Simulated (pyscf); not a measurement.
H₂N–NH₂ + AlH [singlet] -> HN=AlH + NH₃, a concerted two-bond exchange (singlet surface; N–N, H–N broken, Al–N, H–N formed). Single points on ωB97X-D3(BJ)/def2-SVP structures (PySCF, gas phase). Energies in eV from the separated reactants.

Small-basis levels: PySCF, no dispersion term, spherical d functions. AM1 to PM7: differences of heats of formation from MOPAC, which are fitted to 298 K values and so differ in kind from electronic energies by zero-point and thermal terms. GFN2-xTB: tblite. Cost: rough CPU time at the saddle relative to B3LYP/6-31G*, from one job on a shared machine.

```csv
level,barrier,reaction energy,cost
HF/3-21G,2.13,-0.62,0.05
HF/6-31G*,2.88,-0.51,0.07
SVWN5/6-31G*,-0.04,-0.96,0.9
PBE/6-31G*,0.16,-0.98,2
B3LYP/STO-3G,0.08,-1.01,0.6
B3LYP/3-21G,-0.01,-1.23,0.7
PBE/def2-SVP,0.11,-1.15,2
B3LYP/def2-SVP,0.71,-1.09,2
GFN2-xTB,0.06,-1.54,–
AM1,2.63,-2.29,–
PM6,2.76,-0.36,–
PM7,4.32,-2.10,–
ωB97M-D3(BJ)/def2-TZVP,1.35,-1.14,–
```

Against the last row the barrier runs from -1.39 (SVWN5/6-31G*) to +2.97 eV (PM7). At SVWN5/6-31G*, B3LYP/3-21G this geometry lies under one side, so the entry may be no barrier of that level: it is a single point on another level's saddle. ωB97M-D3(BJ)/def2-TZVP has limits of its own. On the reactant side the descent ends in an adduct with a Al–N contact, 0.87 eV under the separated species and 2.25 eV under the saddle at ωB97X-D3(BJ)/def2-TZVP. On the product side the descent ends in an adduct with a Al–N contact (not fully relaxed), 1.31 eV under the separated species and 3.92 eV under the saddle at ωB97X-D3(BJ)/def2-TZVP. What is counted as formed (Al–N) is already present as a longer contact in the reactant adduct; forming that adduct is a step of its own. The same reactants have a lower exit, to H₂N–NH–Al [singlet] + H₂ (barrier +0.26 eV at ωB97M-D3(BJ)/def2-TZVP, against +1.35 eV here). HN=AlH lies 1.93 eV over its isomer H₂N–Al [singlet] (electronic energy, ωB97M-D3(BJ)/def2-TZVP). One saddle was located; it need not be the lowest between these sides. A restricted solution here is unstable towards spin polarisation, so biradical character is likely and single-reference numbers are less safe.
